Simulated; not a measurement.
This script for the interaction energy of a dimer with the counterpoise correction of C2H4, SMILES C=C with the DFT code, driven from Python holds a mistake.

`c2h4.py`:
```python
"""Binding of a C2H4 dimer at a trial geometry."""

import dft as az

BASIS_SET = "cc-pVDZ"
FUNCTIONAL = "B3LYP"
VDW = "d3bj"

FIRST = [
    ("C", (-0.0869, -0.6368, -0.1422)),
    ("C", (0.0866, 0.6367, 0.1422)),
    ("H", (0.0312, -1.409, 0.6004)),
    ("H", (-0.3562, -0.9698, -1.1312)),
    ("H", (-0.0293, 1.4091, -0.6006)),
    ("H", (0.3545, 0.9698, 1.1315)),
]
SECOND = [
    ("C", (1.6591, 4.5703, 2.4852)),
    ("C", (1.507, 3.2992, 2.1788)),
    ("H", (1.0981, 5.0378, 3.2779)),
    ("H", (2.3525, 5.2059, 1.9589)),
    ("H", (2.0662, 2.8318, 1.3847)),
    ("H", (0.8146, 2.6633, 2.706)),
]

def energy(atoms, ghosts=()):
    molecule = az.Crystal.molecule()
    for symbol, xyz in atoms:
        molecule = molecule.atom(symbol, xyz)
    calc = (
        molecule
        .basis(gaussian=BASIS_SET)
        .functional(FUNCTIONAL, dispersion=VDW)
    )
    deck = calc.input()
    if ghosts:
        deck = deck.set(az.key.basis.gaussian.ghost_atoms, [{"symbol": s, "position_ang": list(xyz)} for s, xyz in ghosts])
    return az.Session.from_dict(deck).plan().execute().report["free_energy_ev"]

# monomers in their own basis and in the basis of the dimer
both = energy(FIRST + SECOND)
alone = energy(FIRST) + energy(SECOND)
ghosted = energy(FIRST, SECOND) + energy(SECOND, FIRST)
print(f"dimer {both:.6f} eV")
print(f"interaction, uncorrected   {96.485332 * (both - alone):8.3f} kJ/mol")
print(f"interaction, counterpoise  {96.485332 * (both - ghosted):8.3f} kJ/mol")
print(f"basis-set superposition    {96.485332 * (alone - ghosted):8.3f} kJ/mol")
```

```console
$ python c2h4.py
Traceback (most recent call last):
  File "c2h4.py", line 41, in <module>
    both = energy(FIRST + SECOND)
  File "c2h4.py", line 32, in energy
    .basis(gaussian=BASIS_SET)
     ^^^^^
AttributeError: 'Crystal' object has no attribute 'basis'
```

Why does it end like this?

The fault: settings are called on the crystal, without .calculation(). The change:

```diff
--- before
+++ after
@@ -30,3 +30,3 @@
     calc = (
-        molecule
+        molecule.calculation()
         .basis(gaussian=BASIS_SET)
```

The mended script runs so:

`python c2h4.py` gives:
```text
dimer -4277.333760 eV
interaction, uncorrected     -2.657 kJ/mol
interaction, counterpoise    -1.548 kJ/mol
basis-set superposition       1.108 kJ/mol
```

Reading the output:
- Total energies depend on the basis set; only differences at equal settings carry meaning.
- The dimer is a generated trial pose of unrelaxed monomers, not a minimum, so the figure is no binding energy, and the basis set is small.
- b3lyp holds the VWN-RPA fit, as in Gaussian; the form of ORCA and Turbomole is b3lyp5.
- Run time: 7.6 s on 1 thread of Arm Neoverse V1, on a shared host, peak memory 0.21 GiB.
